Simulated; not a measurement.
Relaxation of CH$_{3}$NOS (7 atoms, charge 0, multiplicity 1), to a largest force component of 0.015 eV/Å in at most 40 steps.

Method: RKS PBE0-D4/def2-SVP.

```xyz
7
Properties=species:S:1:pos:R:3
N -0.431 0.897 -0.105
C -0.067 -0.328 0.051
O -1.093 -1.108 0.267
S 1.369 -1.000 0.020
H -1.460 1.165 -0.092
H 0.196 1.689 -0.291
H -0.810 -2.051 0.357
```

Problem. Where does it end, and by what steps?

Solution. It converged. After 7 steps the energy has fallen by 0.421 eV; S4 moved furthest, 0.11 Å.

| step | energy less start (eV) | largest force component (eV/Å) | accepted |
| --- | --- | --- | --- |
| 0 | 0.0000 | 4.901 | yes |
| 1 | -0.3434 | 1.557 | yes |
| 2 | -0.4132 | 0.207 | yes |
| 3 | -0.4158 | 0.339 | yes |
| 4 | -0.4205 | 0.113 | yes |
| 5 | -0.4210 | 0.034 | yes |
| 6 | -0.4210 | 0.021 | yes |
| 7 | -0.4210 | 0.005 | yes |

```xyz
7
Properties=species:S:1:pos:R:3
N -0.469 0.922 -0.115
C -0.105 -0.356 0.051
O -1.163 -1.143 0.260
S 1.447 -0.925 0.008
H -1.444 1.189 -0.079
H 0.245 1.614 -0.285
H -0.807 -2.037 0.368
```

Whether the end is a true minimum wasn't checked by a vibrational analysis.

Run time: 25 s on 1 thread of Arm Neoverse V1, on a shared host, peak memory 0.14 GiB.
